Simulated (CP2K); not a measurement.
**PM3 run of CH4BN (SMILES BN=C)**

What is the vertical ionisation energy of CH4BN at PM3? 

Program for the calculation: CP2K 2026.2.

4 further runs of the same task are left out: 1 that didn't finish, 3 set aside as unsound or not needed.

### Step 1. The system as given

The species is CH4BN (7 atoms), meant as a singlet with charge 0. SMILES: `BN=C`. The coordinates come from a GFN2-xTB relaxation.

Bond lengths: B1–N2 1.334 Å, N2–C3 1.238 Å, B1–H4 1.170 Å, B1–H5 1.171 Å, C3–H6 1.088 Å, C3–H7 1.088 Å. Angles: B1–N2–C3 179.8°, N2–B1–H4 118.7°, N2–B1–H5 118.4°, N2–C3–H6 121.8°, N2–C3–H7 121.7°, H4–B1–H5 122.9°, H6–C3–H7 116.5°.

### Step 2. Energy and forces at PM3

The input, qs.inp:

```
&GLOBAL
   PROJECT qs
   RUN_TYPE ENERGY_FORCE
   PRINT_LEVEL MEDIUM
&END GLOBAL
&FORCE_EVAL
   METHOD Quickstep
   &DFT
      CHARGE 0
      MULTIPLICITY 1
      &QS
         METHOD PM3
         EPS_DEFAULT 1.0E-10
         &SE
            &COULOMB
               CUTOFF [angstrom] 50
               RC_RANGE [angstrom] 0
            &END COULOMB
            &EXCHANGE
               CUTOFF [angstrom] 50
               RC_RANGE [angstrom] 0
            &END EXCHANGE
         &END SE
      &END QS
      &POISSON
         PERIODIC NONE
         POISSON_SOLVER ANALYTIC
      &END POISSON
      &SCF
         SCF_GUESS ATOMIC
         EPS_SCF 1.0E-07
         MAX_SCF 80
         &DIAGONALIZATION
            ALGORITHM STANDARD
         &END DIAGONALIZATION
         &MIXING
            METHOD DIRECT_P_MIXING
            ALPHA 0.4
         &END MIXING
      &END SCF
      &PRINT
         &MOMENTS
            PERIODIC F
            REFERENCE COM
            MAX_MOMENT 1
         &END MOMENTS
         &MO ON
            ENERGIES T
            OCCUPATION_NUMBERS T
            NDIGITS 6
            &EACH
               QS_SCF 0
            &END EACH
            ADD_LAST NUMERIC
         &END MO
         &HIRSHFELD OFF
         &END HIRSHFELD
      &END PRINT
   &END DFT
   &SUBSYS
      &CELL
         ABC [angstrom] 19.6 18.4 19
         PERIODIC NONE
      &END CELL
      &COORD
         SCALED T
         B    0.43222219   0.50812717   0.46471684
         N    0.48841964   0.48657989   0.49834105
         C    0.54067474   0.46673098   0.52950368
         H    0.40862985   0.46987717   0.42195211
         H    0.40862168   0.56456739   0.47938632
         H    0.53833750   0.43543261   0.57804789
         H    0.59137832   0.47969837   0.50980474
      &END COORD
   &END SUBSYS
   &PRINT
      &FORCES ON
      &END FORCES
   &END PRINT
&END FORCE_EVAL
```

Started as:

```sh
$ OMP_NUM_THREADS=1 cp2k.psmp qs.inp > qs.out
```

Output:

```text
CP2K| version string:                                       CP2K version 2026.2
[...]
 GLOBAL| Method name                                                        CP2K
[...]
 GLOBAL| Run type                                                   ENERGY_FORCE
[...]
                             - Atoms:                                          7
[...]
                             - Spherical basis functions:                     16
[...]
 Number of electrons:                                                         16
[...]
     1 P_Mix/Diag. 0.40E+00    0.0     0.68281892       -10.3044995763 -1.03E+01
[...]
    24 DIIS/Diag.  0.75E-07    0.0     0.00000005       -14.6768185560 -5.33E-14
  *** SCF run converged in    24 steps ***
  Core-core repulsion energy [eV]:                            694.72488243976636
  Core Hamiltonian energy [eV]:                              -603.97612988233425
  Two-electron integral energy [eV]:                         -980.25059215382066
  Electronic energy [eV]:                                   -1094.10142595924435
  Total energy [eV]:                                         -399.37654351947822
  Atomic reference energy [eV]:                               400.47937807649947
  Heat of formation [kcal/mol]:                                25.43197106783089
[...]
 SE_DIPOLE| Moment [Debye]         -1.24905690       0.44642938      -0.72059861
 SE_DIPOLE| Derivative [a.u.]       0.00000000       0.00000000       0.00000000
 ENERGY| Total FORCE_EVAL ( QS ) energy [hartree]            -14.676818555968207
 FORCES| Atomic forces [hartree/bohr]
 FORCES|   Atom     x               y               z               |f|
 FORCES|      1 -4.98738320E-03  1.97044256E-03 -2.71115786E-03   6.00891105E-03
 FORCES|      2 -1.84216037E-02  6.42207779E-03 -1.05925303E-02   2.21991050E-02
 FORCES|      3  3.55050036E-02 -1.25701751E-02  2.04296202E-02   4.28483834E-02
 FORCES|      4 -7.39249052E-03 -3.34064347E-03 -8.09829062E-03   1.14625968E-02
 FORCES|      5 -7.42799968E-03  8.55813446E-03 -6.32271353E-04   1.13497406E-02
 FORCES|      6  6.03175041E-04 -1.09299472E-03  1.74456200E-03   2.14521657E-03
 FORCES|      7  2.12129853E-03  5.31584973E-05 -1.39932074E-04   2.12657337E-03
 FORCES| Sum     3.74700271E-16 -2.63677968E-16  4.85722573E-17
 FORCES| Total atomic force                                       4.60744645E-16
[...]
```

It took 0.4 s on 1 thread of Arm Neoverse N1, shared host; peak memory 0.14 GiB.

### Step 3. The doublet cation at the same level

Edit qs.inp of step 2 so:

```diff
@@ -1,3 +1,3 @@
 &GLOBAL
-   PROJECT qs
+   PROJECT_NAME qs
    RUN_TYPE ENERGY_FORCE
@@ -5,7 +5,9 @@
 &END GLOBAL
+
 &FORCE_EVAL
-   METHOD Quickstep
+   METHOD QUICKSTEP
    &DFT
-      CHARGE 0
-      MULTIPLICITY 1
+      CHARGE 1
+      MULTIPLICITY 2
+      UKS T
       &QS
@@ -28,2 +30,3 @@
       &END POISSON
+      ! self-consistent field
       &SCF
@@ -31,3 +34,4 @@
          EPS_SCF 1.0E-07
-         MAX_SCF 80
+         MAX_SCF 100
+         ADDED_MOS 2
          &DIAGONALIZATION
@@ -59,3 +63,5 @@
    &END DFT
+   ! atoms, cell and kinds
    &SUBSYS
+      ! vacuum box
       &CELL
```

Started as:

```sh
$ OMP_NUM_THREADS=1 cp2k.psmp -i qs.inp -o qs.out
```

Output:

```text
CP2K| version string:                                       CP2K version 2026.2
[...]
 GLOBAL| Method name                                                        CP2K
[...]
 GLOBAL| Run type                                                   ENERGY_FORCE
[...]
                             - Atoms:                                          7
[...]
                             - Spherical basis functions:                     16
[...]
 Number of electrons:                                                          8
[...]
     1 P_Mix/Diag. 0.40E+00    0.0     0.36543316        -9.9430327450 -9.94E+00
[...]
    28 DIIS/Diag.  0.49E-07    0.0     0.00000008       -14.3422131803 -3.20E-14
  *** SCF run converged in    28 steps ***
  Core-core repulsion energy [eV]:                            694.72488243976636
  Core Hamiltonian energy [eV]:                              -575.45128568284827
  Two-electron integral energy [eV]:                        -1019.09012991791531
  Electronic energy [eV]:                                   -1084.99635064180575
  Total energy [eV]:                                         -390.27146820203950
  Atomic reference energy [eV]:                               400.47937807649947
  Heat of formation [kcal/mol]:                               235.40001257439732
[...]
 SE_DIPOLE| Moment [Debye]         -1.27761416       0.45619890      -0.73736089
 SE_DIPOLE| Derivative [a.u.]       0.00000000       0.00000000       0.00000000
 ENERGY| Total FORCE_EVAL ( QS ) energy [hartree]            -14.342213180312370
 FORCES| Atomic forces [hartree/bohr]
 FORCES|   Atom     x               y               z               |f|
 FORCES|      1 -9.80204553E-02  3.54434790E-02 -5.66355063E-02   1.18624746E-01
 FORCES|      2  9.98482953E-02 -3.59783147E-02  5.78127441E-02   1.20857083E-01
 FORCES|      3  1.81906007E-03 -6.26520414E-04  1.05480383E-03   2.19410996E-03
 FORCES|      4 -7.60260754E-03 -3.01071208E-03 -8.00323969E-03   1.14418475E-02
 FORCES|      5 -7.60516404E-03  8.35070845E-03 -9.32905476E-04   1.13332769E-02
 FORCES|      6  1.66305837E-03 -5.33372982E-03  8.48457674E-03   1.01588621E-02
 FORCES|      7  9.89781311E-03  1.15508962E-03 -1.78047321E-03   1.01227971E-02
 FORCES| Sum    -9.71445147E-17 -4.16333634E-16 -1.02348685E-16
 FORCES| Total atomic force                                       4.39597549E-16
[...]
```

It took 0.46 s on 1 thread of Arm Neoverse N1, shared host; peak memory 0.14 GiB.

### Step 4. What came out

At PM3:

| quantity | value |
| --- | --- |
| singlet CH4BN: total energy | -14.67682 Eh |
| singlet CH4BN: dipole moment | 1.51 D |
| singlet CH4BN: HOMO energy | -9.72 eV |
| singlet CH4BN: heat of formation at this unrelaxed shape | 25.4 kcal/mol |
| singlet CH4BN: largest force on an atom | 2.203 eV/Å |
| doublet cation: total energy | -14.34221 Eh |
| doublet cation: HOMO energy (highest over α and β) | -17.01 eV |
| doublet cation: LUMO energy (lowest over α and β) | -8.58 eV |
| doublet cation: heat of formation at this unrelaxed shape | 235.4 kcal/mol |
| doublet cation: largest force on an atom | 6.215 eV/Å |
| vertical ionisation energy (to the doublet cation) | 9.105 eV |

**Reading.** The vertical ionisation energy comes to 9.11 eV (879 kJ/mol). The largest force (singlet CH4BN) is 2.20 eV/Å: the shape isn't a stationary point for this species at this level.
